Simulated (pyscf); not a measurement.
# Four-centre exchange: `[FH]` + `[F][CH][F]` [doublet] → `[F][CH][F]` [doublet] + `[FH]`

Gas phase, doublet surface, charge 0. Bonds broken: F1–H4, C2–F6. Bonds formed: F1–C2, H4–F6. PySCF, gas phase, ωB97X-D3(BJ)/def2-SVP geometries. Correlated levels are frozen-core, on RHF or UHF. ΔMP2 is the change of the MP2 total energy from the triple- to the quadruple-zeta basis.

Transition state (Å):

```xyz
6

F      0.1716     0.3420     0.5738
C     -1.6051    -0.2848     0.3406
F     -1.3280    -1.3089    -0.3660
H     -0.3175     1.0152    -0.1302
H     -1.5822    -0.4018     1.4371
F     -1.3353     1.2372    -0.6890
```

One imaginary mode, 985i cm⁻¹; descent along it reached the two sides named.

```tsv
bond	change	reactant side (Å)	saddle	product side
F1–H4	breaks	0.927	1.090	1.932
C2–F6	breaks	1.340	1.857	3.0
F1–C2	forms	3.0	1.898	1.340
H4–F6	forms	1.976	1.182	0.925
```

Electronic energies relative to the separated reactants (kJ/mol):

```csv
level,barrier,reaction energy,reverse barrier
ωB97X-D3(BJ)/def2-TZVP,248.2,0.0,248.2
PBE/def2-TZVP,202.5,0.0,202.5
r²SCAN/def2-TZVP,217.7,0.0,217.7
B3LYP-D3(BJ)/def2-TZVP,231.4,0.0,231.4
PBE0-D3(BJ)/def2-TZVP,241.8,0.0,241.8
M06-2X/def2-TZVP,259.9,0.0,259.9
ωB97M-D3(BJ)/def2-TZVP,243.5,0.0,243.5
HF/def2-TZVP,340.1,0.0,340.1
MP2/def2-QZVPP,265.9,0.0,265.9
CCSD/def2-TZVPP,282.9,0.0,282.9
CCSD(T)/def2-TZVPP,264.7,0.0,264.7
CCSD(T)/def2-TZVPP + ΔMP2(QZVPP),264.5,0.0,264.5
```

With CCSD(T)/def2-TZVPP + ΔMP2(QZVPP) energies and thermal terms (ideal gas, 1 atm, RRHO with modes under 100 cm⁻¹ raised to 100, one conformer, no R ln 2 for the mirror image of the chiral saddle), in kJ/mol:

| T (K) | ΔH‡ | ΔG‡ | ΔH | ΔG |
|---|---|---|---|---|
| 298 | 257.8 | 298.7 | 0.0 | 0.0 |
| 600 | 256.8 | 340.8 | 0.0 | 0.0 |
| 900 | 257.9 | 382.7 | 0.0 | 0.0 |
| 1200 | 259.8 | 424.0 | 0.0 | 0.0 |

One saddle was located; it need not be the lowest between these sides. The CCSD(T) − MP2 part came from the unnamed code, without density fitting, on the same reference.
